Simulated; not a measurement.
Reactions of `OC1=NCC1`.

Gas-phase electronic energies from the program, PBE0-D4/def2-TZVP geometries. CBS: MP2 limit from def2 TZ/QZ plus the TZ coupled-cluster correction, frozen cores. This one scheme is used for every species. Functionals use def2-TZVPP. One conformer a species, not always the lowest.

```tsv
reaction	ωB97M-V (eV)
`OC1=NCC1` → `CC(O)C#N`	-0.49
`OC1=NCC1` + NH₃ → `NC1=NCC1` + H₂O	-0.04
`OC1=NCC1` → `CC(=N)C=O`	-0.24
`OC1=NCC1` → `NC1CC1=O`	0.93
```

Give the CCSD(T)/CBS values in the same order. (Best estimate.)

The calculation gave: -0.59, -0.08, -0.29, 0.97 eV.

Largest T1 diagnostic: 0.014, for `CC(=N)C=O`.

Wall-clock times of runs on species here: PBE0-D4/def2-TZVP vibrational analysis (6 runs), 0.8 s to 3 min each. They ran on 2 to 4 threads of various AMD EPYC, Arm Neoverse and Intel Xeon processors (where recorded). Some shared hosts; development build.
